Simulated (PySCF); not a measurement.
# C4H10N+: runs on many settings

Which settings matter for C4H10N+ (`C1CC[NH2+]C1`), and how do bad ones show?

The runs use PySCF 2.14.0, with density-fitted response routines of our own; the level of theory stands in each step. All values are computed, except where a source is named. Atoms count from 0, in the outputs and in this text.

### Step 1. The molecule as given

15 atoms, charge 1, multiplicity 1; geometry from: GFN2-xTB.

Bonds of the start (Å): C0–C1 1.54, C1–C2 1.54, C2–N3 1.49, N3–C4 1.49, C4–C0 1.52, C0–H5 1.09, C0–H6 1.09, C1–H7 1.09, C1–H8 1.09, C2–H9 1.09, C2–H10 1.09, N3–H11 1.03, N3–H12 1.02, C4–H13 1.09, C4–H14 1.09.

### Step 2. Nuclear shieldings: PBE/pcSseg-1

The job: settings as JSON, then the geometry in Å.

```
{"job": {"kind": "nmr", "xc": "PBE", "basis": "pcSseg-1", "pop": false}, "charge": 1, "multiplicity": 1}
C      1.056794    -0.711202     0.057364
C      0.985307     0.823002    -0.024434
C     -0.511007     1.155001    -0.138007
N     -1.181543    -0.161167    -0.337389
C     -0.357547    -1.125940     0.436555
H      1.786110    -1.048634     0.788137
H      1.330593    -1.138283    -0.907235
H      1.406431     1.281715     0.867047
H      1.545947     1.194100    -0.879058
H     -0.737269     1.829078    -0.962656
H     -0.883519     1.597611     0.785948
H     -1.138255    -0.415868    -1.330441
H     -2.165328    -0.147091    -0.052765
H     -0.598212    -2.154998     0.174893
H     -0.542916    -0.969333     1.500128
```

With the program's defaults for keys left out, this is: GIAO PBE/pcSseg-1 NMR shielding, non-relativistic, gas phase.

The run is started by

```sh
> OMP_NUM_THREADS=1 python probes_run.py task.json out
```

The driver reads the jobs from task.json and runs them one after another.

The log of the run:

```text
coarse grid: 11608 points
cycle   1  E = -212.5429957473  dE =  6.190e-01  |g| = 4.410e-01  |ddm| = 3.275e+00
cycle   2  E = -212.4876899366  dE =  5.531e-02  |g| = 6.528e-01  |ddm| = 1.096e+00
cycle   3  E = -212.5945088786  dE = -1.068e-01  |g| = 8.501e-02  |ddm| = 6.274e-01
cycle   4  E = -212.5959127611  dE = -1.404e-03  |g| = 1.903e-02  |ddm| = 6.848e-02
cycle   5  E = -212.5959690613  dE = -5.630e-05  |g| = 1.051e-02  |ddm| = 1.945e-02
cycle   6  E = -212.5959925742  dE = -2.351e-05  |g| = 7.796e-04  |ddm| = 7.869e-03
cycle   7  E = -212.5959927106  dE = -1.365e-07  |g| = 3.224e-04  |ddm| = 1.290e-03
final grid: 109544 points
cycle   8  E = -212.6352518348  dE = -4.263e-05  |g| = 1.452e-02  |ddm| = 3.687e-02
cycle   9  E = -212.6351781293  dE =  7.371e-05  |g| = 2.267e-02  |ddm| = 2.753e-02
cycle  10  E = -212.6353046688  dE = -1.265e-04  |g| = 1.315e-03  |ddm| = 1.727e-02
cycle  11  E = -212.6353050012  dE = -3.324e-07  |g| = 4.437e-04  |ddm| = 1.328e-03
cycle  12  E = -212.6353050396  dE = -3.840e-08  |g| = 4.787e-05  |ddm| = 2.585e-04
cycle  13  E = -212.6353050400  dE = -3.988e-10  |g| = 1.579e-05  |ddm| = 3.817e-05
converged SCF energy = -212.6353050400

GIAO shielding tensors (ppm)
atom      isotropic    diamagn.    paramagn.     s11        s22        s33       span
  0 C      154.741     248.951     -94.210    128.555    163.771    171.896     43.341
  1 C      158.554     249.046     -90.492    128.659    172.391    174.611     45.952
  2 C      129.800     249.783    -119.982     86.214    130.230    172.957     86.743
  3 N      181.728     321.539    -139.811    150.215    188.958    206.011     55.795
  4 C      127.438     250.634    -123.196     88.855    129.740    163.719     74.864
  5 H       28.664      28.633       0.030     24.134     25.874     35.983     11.849
  6 H       29.346      30.170      -0.824     24.329     27.095     36.615     12.285
  7 H       28.880      29.305      -0.426     23.995     26.520     36.124     12.129
  8 H       29.003      29.238      -0.234     24.080     26.443     36.486     12.406
  9 H       27.570      28.657      -1.088     22.633     26.015     34.062     11.429
 10 H       28.031      29.559      -1.528     22.802     26.599     34.691     11.889
 11 H       27.240      30.783      -3.544     21.026     23.295     37.398     16.371
 12 H       26.464      28.672      -2.208     19.547     22.302     37.541     17.994
 13 H       27.652      28.657      -1.005     22.924     25.589     34.443     11.519
 14 H       28.261      30.109      -1.847     23.595     26.321     34.868     11.272
```

Wall time 18 s (1 thread of Arm Neoverse V1, shared host); peak memory 0.56 GiB.

The references, computed at this level on geometries of the same kind, shield at (ppm): 1H TMS 31.64, 13C TMS 182.6, 15N NH3 267.3. Their shielding less the atom's gives the shift. The references are single molecules in the gas phase, so shifts against H2O, NH3, PH3, H3PO4 or CFCl3 are not on the usual liquid scales and can be off by tens of ppm. Atoms listed in one row are averaged.

| atoms | environment | σ (ppm) | δ (ppm) |
| --- | --- | --- | --- |
| C2, C4 | sp3 CH2 bonded to N | 128.6 | 54.0 |
| C0, C1 | sp3 CH2 in a ring | 156.6 | 26.0 |
| H11, H12 | hydrogen on an ammonium nitrogen | 26.85 | 4.79 |
| H9, H10, H13, H14 | hydrogen on an sp3 CH2 bonded to N | 27.88 | 3.76 |
| H5, H6, H7, H8 | hydrogen on an sp3 CH2 in a ring | 28.97 | 2.67 |
| N3 | ammonium nitrogen | 181.7 | 85.6 |

Ring of atoms C0, C1, C2, N3, C4: NICS(0) -7.2, NICS(1) -4.0, NICS(1)zz -5.7 ppm (means of both faces). The ring holds saturated atoms, so no π current runs round it: these values come from its σ bonds, any local π bonds and neighbouring rings, and say nothing of aromaticity.

### Step 3. Indirect couplings: PBE0/pcSseg-0

The job, as its differences from that of step 2:

```diff
@@ -1,2 +1,2 @@
-{"job": {"kind": "nmr", "xc": "PBE", "basis": "pcSseg-1", "pop": false}, "charge": 1, "multiplicity": 1}
+{"job": {"kind": "j", "xc": "PBE0", "basis": "pcSseg-0", "grid": 1, "scf": {"level_shift": 0.3}}, "charge": 1, "multiplicity": 1}
 C      1.056794    -0.711202     0.057364
```

Level: PBE0/pcSseg-0 indirect spin-spin coupling, non-relativistic, gas phase.

The log of the run:

```text
final grid: 50560 points
cycle   1  E = -212.1465073309  dE =  8.354e-01  |g| = 4.543e-01  |ddm| = 3.379e+00
cycle   2  E = -212.1968091085  dE = -5.030e-02  |g| = 3.000e-01  |ddm| = 1.066e+00
cycle   3  E = -212.2136872272  dE = -1.688e-02  |g| = 5.697e-02  |ddm| = 2.315e-01
cycle   4  E = -212.2144893712  dE = -8.021e-04  |g| = 1.914e-02  |ddm| = 7.776e-02
cycle   5  E = -212.2145797063  dE = -9.034e-05  |g| = 2.198e-03  |ddm| = 2.272e-02
cycle   6  E = -212.2145828052  dE = -3.099e-06  |g| = 7.883e-04  |ddm| = 6.499e-03
cycle   7  E = -212.2145832162  dE = -4.110e-07  |g| = 3.075e-04  |ddm| = 2.534e-03
cycle   8  E = -212.2145832787  dE = -6.245e-08  |g| = 1.107e-04  |ddm| = 9.944e-04
cycle   9  E = -212.2145832875  dE = -8.850e-09  |g| = 4.164e-05  |ddm| = 3.755e-04
cycle  10  E = -212.2145832889  dE = -1.316e-09  |g| = 1.530e-05  |ddm| = 1.403e-04
cycle  11  E = -212.2145832891  dE = -1.965e-10  |g| = 5.890e-06  |ddm| = 5.380e-05
level shift removed, Fock matrix diagonalised once more
converged SCF energy = -212.2145832891

Indirect spin-spin couplings (Hz)
  i      j    bonds     total        FC       PSO       DSO        SD
  0 C    1 C    1     62.529    62.130     0.172     0.227         -
  0 C    2 C    2     -3.399    -3.208    -0.211     0.020         -
  0 C    3 N    2     -3.222    -3.407     0.167    -0.015     0.032
  0 C    4 C    1     66.856    67.227    -0.604     0.233         -
  0 C    5 H    1    152.684   150.656     1.111     0.917         -
  0 C    6 H    1    139.976   137.750     1.265     0.962         -
  0 C    7 H    2     -7.546    -7.564     0.130    -0.113         -
  0 C    8 H    2     -7.000    -7.059     0.171    -0.112         -
  0 C    9 H    3      2.915     3.146     0.143    -0.374         -
  0 C   10 H    3      0.304     0.465     0.124    -0.284         -
  0 C   11 H    3      0.333     0.376    -0.052     0.009         -
  0 C   12 H    3      5.989     6.376     0.225    -0.612         -
  0 C   13 H    2     -5.005    -4.926     0.085    -0.165         -
  0 C   14 H    2     -7.162    -7.077     0.024    -0.109         -
  1 C    2 C    1     68.737    68.682    -0.176     0.231         -
  1 C    3 N    2     -2.234    -2.353     0.106    -0.010     0.023
  1 C    4 C    2     -2.920    -2.719    -0.229     0.027         -
  1 C    5 H    2     -6.469    -6.521     0.190    -0.138         -
  1 C    6 H    2     -6.633    -6.622     0.094    -0.105         -
  1 C    7 H    1    147.108   145.022     1.166     0.920         -
  1 C    8 H    1    147.586   145.498     1.174     0.914         -
  1 C    9 H    2     -5.387    -5.357     0.115    -0.145         -
  1 C   10 H    2     -7.203    -7.153     0.056    -0.106         -
  1 C   11 H    3      0.065     0.146     0.048    -0.129         -
  1 C   12 H    3      5.066     5.414     0.228    -0.576         -
  1 C   13 H    3      7.036     7.300     0.204    -0.468         -
  1 C   14 H    3      0.961     1.016     0.007    -0.062         -
  2 C    3 N    1    -13.229   -11.899    -0.413    -0.100    -0.817
  2 C    4 C    2      4.775     4.928    -0.173     0.020         -
  2 C    5 H    3      6.066     6.297     0.170    -0.401         -
  2 C    6 H    3      0.032     0.170     0.096    -0.235         -
  2 C    7 H    2     -5.694    -5.634     0.025    -0.085         -
  2 C    8 H    2     -5.492    -5.364    -0.017    -0.111         -
  2 C    9 H    1    161.775   160.300     0.544     0.930         -
  2 C   10 H    1    156.274   154.757     0.557     0.959         -
  2 C   11 H    2     -5.477    -5.415     0.153    -0.215         -
  2 C   12 H    2     -3.800    -3.725     0.233    -0.309         -
  2 C   13 H    3      7.479     7.791     0.213    -0.524         -
  2 C   14 H    3      0.787     0.819    -0.021    -0.011         -
  3 N    4 C    1    -12.833   -11.634    -0.316    -0.101    -0.782
  3 N    5 H    3     -6.680    -6.785    -0.090     0.191     0.004
  3 N    6 H    3     -0.051    -0.103     0.003     0.022     0.026
  3 N    7 H    3     -2.102    -2.189    -0.075     0.153     0.009
  3 N    8 H    3     -0.826    -0.909    -0.046     0.111     0.018
  3 N    9 H    2      0.611     0.649    -0.117     0.052     0.027
  3 N   10 H    2      1.024     1.052    -0.090     0.034     0.028
  3 N   11 H    1    -72.492   -70.595    -1.822    -0.445     0.370
  3 N   12 H    1    -78.107   -76.229    -1.787    -0.421     0.330
  3 N   13 H    2      0.271     0.306    -0.112     0.059     0.019
  3 N   14 H    2      1.118     1.142    -0.080     0.033     0.023
  4 C    5 H    2     -3.598    -3.626     0.141    -0.113         -
  4 C    6 H    2     -7.744    -7.553    -0.098    -0.093         -
  4 C    7 H    3      0.574     0.764     0.012    -0.203         -
  4 C    8 H    3      4.246     4.483     0.179    -0.417         -
  4 C    9 H    3      5.683     5.994     0.198    -0.508         -
  4 C   10 H    3     -0.172    -0.089     0.021    -0.104         -
  4 C   11 H    2     -5.394    -5.343     0.155    -0.205         -
  4 C   12 H    2     -3.762    -3.676     0.237    -0.322         -
  4 C   13 H    1    163.007   161.543     0.523     0.940         -
  4 C   14 H    1    155.463   153.935     0.536     0.992         -
  5 H    6 H    2    -14.797   -13.712     0.975    -2.060         -
  5 H    7 H    3      7.098     7.011    -0.249     0.336         -
  5 H    8 H    3      0.166     1.136     0.586    -1.556         -
  5 H    9 H    4     -1.640    -0.507     0.881    -2.014         -
  5 H   10 H    4     -0.959    -0.239     0.515    -1.235         -
  5 H   11 H    4     -1.535    -0.351     0.820    -2.005         -
  5 H   12 H    4     -0.305     0.975     0.943    -2.223         -
  5 H   13 H    3     -0.164     0.525     0.410    -1.099         -
  5 H   14 H    3      4.313     4.376    -0.082     0.018         -
  6 H    7 H    3      4.807     6.260     0.919    -2.372         -
  6 H    8 H    3      7.892     7.750    -0.303     0.444         -
  6 H    9 H    4     -0.828    -0.211     0.384    -1.001         -
  6 H   10 H    4     -1.525    -0.342     0.884    -2.066         -
  6 H   11 H    4      0.386    -0.179    -0.572     1.137         -
  6 H   12 H    4     -1.752    -0.382     0.847    -2.218         -
  6 H   13 H    3      4.690     4.767    -0.090     0.014         -
  6 H   14 H    3      6.802     8.468     1.026    -2.692         -
  7 H    8 H    2    -14.765   -13.669     0.980    -2.076         -
  7 H    9 H    3      1.333     2.450     0.676    -1.793         -
  7 H   10 H    3      8.403     8.185    -0.367     0.584         -
  7 H   11 H    4     -1.585    -0.287     0.910    -2.209         -
  7 H   12 H    4     -0.959     0.178     0.779    -1.915         -
  7 H   13 H    4     -1.635    -0.535     0.812    -1.912         -
  7 H   14 H    4     -0.233    -0.212    -0.103     0.082         -
  8 H    9 H    3      7.022     6.931    -0.261     0.352         -
  8 H   10 H    3      3.668     5.052     0.836    -2.220         -
  8 H   11 H    4     -0.421    -0.190     0.050    -0.282         -
  8 H   12 H    4     -1.719    -0.368     0.917    -2.268         -
  8 H   13 H    4     -0.785     0.205     0.775    -1.764         -
  8 H   14 H    4     -1.514    -0.380     0.852    -1.987         -
  9 H   10 H    2    -14.066   -12.925     0.962    -2.103         -
  9 H   11 H    3      4.229     4.253    -0.215     0.190         -
  9 H   12 H    3     -0.646     0.323     0.421    -1.391         -
  9 H   13 H    4     -0.256     0.894     0.843    -1.993         -
  9 H   14 H    4     -1.467    -0.291     0.819    -1.994         -
 10 H   11 H    3      5.411     7.460     1.211    -3.259         -
 10 H   12 H    3      3.686     3.770    -0.167     0.082         -
 10 H   13 H    4     -1.515    -0.381     0.778    -1.913         -
 10 H   14 H    4      0.217    -0.171    -0.459     0.847         -
 11 H   12 H    2    -12.586   -10.481     1.466    -3.571         -
 11 H   13 H    3      2.653     2.859    -0.074    -0.132         -
 11 H   14 H    3      6.280     8.399     1.265    -3.385         -
 12 H   13 H    3     -0.386     0.417     0.313    -1.116         -
 12 H   14 H    3      2.474     2.781    -0.034    -0.273         -
 13 H   14 H    2    -13.319   -12.150     0.965    -2.134         -
```

Run time: 5.9 s. Hardware: 1 thread of Arm Neoverse V1, shared host; peak memory 0.44 GiB.

The basis is not made for couplings: without tight functions at the nuclei these values are rough.

Couplings of 1 Hz or more over one to four bonds, nine at most for each number, with means over like pairs (isotopes 13C, 1H, 15N):

| pair | bonds | J (Hz) | Fermi contact (Hz) | dihedral (°) |
| --- | --- | --- | --- | --- |
| C2–H9 | 1 | 159.1 | 157.6 | – |
| C0–H5 | 1 | 146.8 | 144.7 | – |
| N3–H11 | 1 | -75.3 | -73.4 | – |
| C0–C4 | 1 | 67.8 | 68.0 | – |
| C0–C1 | 1 | 62.5 | 62.1 | – |
| C2–N3 | 1 | -13.0 | -11.8 | – |
| H5–H6 | 2 | -14.8 | -13.7 | – |
| H9–H10 | 2 | -13.7 | -12.5 | – |
| H11–H12 | 2 | -12.6 | -10.5 | – |
| C0–H7 | 2 | -6.9 | -6.9 | – |
| C0–H13 | 2 | -6.2 | -6.1 | – |
| C2–H7 | 2 | -5.6 | -5.5 | – |
| C2–C4 | 2 | 4.8 | 4.9 | – |
| C2–H11 | 2 | -4.6 | -4.5 | – |
| C0–C2 | 2 | -3.2 | -3.0 | – |
| H5–H7 | 3 | 7.5 | 7.4 | -19 |
| H5–H14 | 3 | 6.1 | 6.1 | – |
| C2–H13 | 3 | 3.4 | 3.6 | – |
| H9–H11 | 3 | 3.3 | 3.4 | 39 |
| H5–H13 | 3 | 2.9 | 4.1 | – |
| C0–H11 | 3 | 2.9 | 3.1 | – |
| C0–H9 | 3 | 2.8 | 3.0 | – |
| C2–H5 | 3 | 2.7 | 2.9 | – |
| H9–H12 | 3 | 2.7 | 4.1 | – |
| H5–H11 | 4 | -1.6 | -0.3 | – |
| H5–H9 | 4 | -1.6 | -0.4 | – |
| H9–H14 | 4 | -1.5 | -0.3 | – |

Where two rows join the same classes of atoms, they are different kinds of pair (such as cis and trans), each a mean over its own pairs alone.

Means hide unlike values in this fixed geometry: C2–H7 from -7.7 to -3.6 Hz; H5–H14 from 4.3 to 8.4 Hz; C2–H13 from -0.2 to 7.5 Hz. They hold only if the pairs exchange fast.

The spin-dipole term was solved for some atoms only; pairs without it lack that part.

Joined with the shifts from before (PBE/pcSseg-1, unscaled), the couplings predict the line list below for 400 MHz.

1H NMR δ 4.79 (br s, 2H), 3.76 (m, 4H), 2.67 (m, 4H).

(Continued in part 2 of 2.)
